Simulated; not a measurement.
# AlH5SSi, SMILES [AlH2][S][SiH3]: a short molecular-dynamics run

With the DFT code, driven from Python.

The cells in order, each with its output:

**Cell 1**
```python
import dft as az
import numpy as np

BASIS = "def2-SVP"
FUNCTIONAL = "b3lyp"
N_STEPS = 30
TEMPERATURE_K = 500
```

**Cell 2**
```python
GEOMETRY = """
Al   -0.71600    1.06290   -1.17660
S     0.27550   -0.90490   -1.30840
Si    0.57810   -0.95600    0.79950
H    -2.26780    1.18420   -0.95340
H     0.08820    2.44770   -1.31350
H     1.31590   -2.18380    1.16070
H    -0.65200   -0.91790    1.52360
H     1.47020    0.21080    1.21220
"""
```

**Cell 3**
```python
molecule = az.Crystal.molecule()
for line in GEOMETRY.strip().splitlines():
    symbol, *xyz = line.split()
    molecule = molecule.atom(symbol, [float(v) for v in xyz])

setup = molecule.calculation().basis(gaussian=BASIS).functional(FUNCTIONAL)
symbols = [site.symbol for site in molecule.cartesian_sites]
start = np.array([site.position_ang for site in molecule.cartesian_sites], dtype=float)
r = setup.relax(force_tolerance=0.02, max_steps=100).run(threads=1, backend="cpu").report
end = np.array(r["positions_ang"])
minimum = az.Crystal.molecule()
for symbol, place in zip(symbols, end):
    minimum = minimum.atom(symbol, place.tolist())
```

**Cell 4**
```python
setup = (
    minimum.calculation()
    .basis(gaussian=BASIS)
    .functional(FUNCTIONAL)
    .md("nve", timestep=0.25, steps=N_STEPS, temperature=TEMPERATURE_K, initial_velocities="maxwell_boltzmann", seed=51)
)
frames = []
out = setup.session().plan().execute(on_event=lambda e: frames.append(e["data"]) if e["event"] == "md_step" else None)
print("t (fs)   E_pot (eV)      E_kin (eV)   T (K)   d(0-1) (A)")
for f in frames[::2]:
    xyz = np.array(f["positions_ang"])
    print(f"{f['time_fs']:6.2f} {f['lagrangian_ev']:14.5f} {f['e_kin_ev']:10.5f} {f['temperature_k']:8.1f} {np.linalg.norm(xyz[0] - xyz[1]):9.4f}")
kept = np.array([f["conserved_ev"] for f in frames])
print(f"conserved energy moves by at most {1000 * np.ptp(kept):.3f} meV")
symbols = [site.symbol for site in molecule.cartesian_sites]
with open("last_frame.xyz", "w") as handle:
    handle.write(f"{len(symbols)}\nt = {frames[-1]['time_fs']} fs\n")
    handle.writelines("{:2s} {:10.5f} {:10.5f} {:10.5f}\n".format(s, *xyz) for s, xyz in zip(symbols, frames[-1]["positions_ang"]))
```
Output:
```text
t (fs)   E_pot (eV)      E_kin (eV)   T (K)   d(0-1) (A)
  0.00   -25386.33444    0.38778    500.0    2.1949
  0.50   -25386.33260    0.38594    497.6    2.1930
  1.00   -25386.32727    0.38062    490.8    2.1911
  1.50   -25386.31892    0.37228    480.0    2.1893
  2.00   -25386.30826    0.36164    466.3    2.1875
  2.50   -25386.29615    0.34954    450.7    2.1857
  3.00   -25386.28345    0.33685    434.3    2.1839
  3.50   -25386.27095    0.32435    418.2    2.1822
  4.00   -25386.25927    0.31269    403.2    2.1806
  4.50   -25386.24884    0.30226    389.7    2.1790
  5.00   -25386.23982    0.29324    378.1    2.1775
  5.50   -25386.23214    0.28555    368.2    2.1760
  6.00   -25386.22552    0.27892    359.6    2.1747
  6.50   -25386.21950    0.27290    351.9    2.1734
  7.00   -25386.21357    0.26696    344.2    2.1722
  7.50   -25386.20723    0.26061    336.0    2.1711
conserved energy moves by at most 0.078 meV
```

File `last_frame.xyz` afterwards:
```text
8
t = 7.5 fs
Al   -0.64676    1.31462   -1.28122
S     0.85767   -0.24161   -1.11219
Si    0.59028   -1.09671    0.93307
H    -1.50868    1.91993   -0.06336
H    -0.68409    1.91219   -2.75301
H     1.39328   -2.34630    0.96501
H    -0.86947   -1.25714    1.23935
H     0.98772   -0.05014    1.92334
```

Total energies depend on the basis set; only differences at equal settings carry meaning. The trajectory is only some femtoseconds long, so its temperature is not equilibrated; where the script doesn't relax first, it starts from a rough generated geometry. b3lyp holds the VWN-RPA fit, as in Gaussian; the form of ORCA and Turbomole is b3lyp5. The temperature counts the internal degrees of freedom alone. Hardware and time: 2.3 min on 1 thread of Arm Neoverse V2, on a shared host, peak memory 0.23 GiB.
